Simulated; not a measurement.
Input (wB97X/def2-TZVPD):

Input:
```yaml
crystal:
  periodic: [false, false, false]
  atoms:
    - {symbol: B, position_ang: [-0.09204277, 0.13541101, 0.33572135]}
    - {symbol: F, position_ang: [-1.10489359, -0.74593739, -0.07901131]}
    - {symbol: F, position_ang: [0.02219153, 1.21225224, -0.55982789]}
    - {symbol: F, position_ang: [1.13383693, -0.54154318, 0.45232733]}
basis:
  gaussian:
    orbitals: def2-TZVPD
hamiltonian:
  xc: {name: wB97X}
total_charge: -1
magnetization: {spin_polarized: true, initial_magnetization: 1}
```

Output:

```
WARN dft: RAYON_NUM_THREADS=1 ignored (pool sized by the plan → 1); use --threads N
Functional definition: wB97X
integrals: 0.07 GiB planned
756 factors; their error is unknown
integrals: 0.11 GiB planned
217 factors; integrals over basis functions are off by at most 1.9e-5 eV
mean field: 0.88 GiB planned
mean field evaluation 1: about -8831.9386 eV, gradient 1.4e1 eV
mean field evaluation 2: about -8832.9044 eV, gradient 7.4e0 eV
mean field evaluation 4: about -8833.1327 eV, gradient 1.1e0 eV
mean field evaluation 8: about -8833.1459 eV, gradient 3.9e-2 eV
mean field evaluation 16: about -8833.1614 eV, gradient 4.0e-5 eV
mean field -8833.16142029 eV, -324.6126948639 hartree, gradient 4.0e-5 eV, S^2 0.751503; 0 other end points of the search recorded, 0 dependent functions left out
reference -8833.16142117 eV, -324.6126948963 hartree; 17, 16 occupied and 140, 141 virtual orbitals, 756 factors
Total energy: -8833.16142117 eV, -324.6126948963 hartree
```
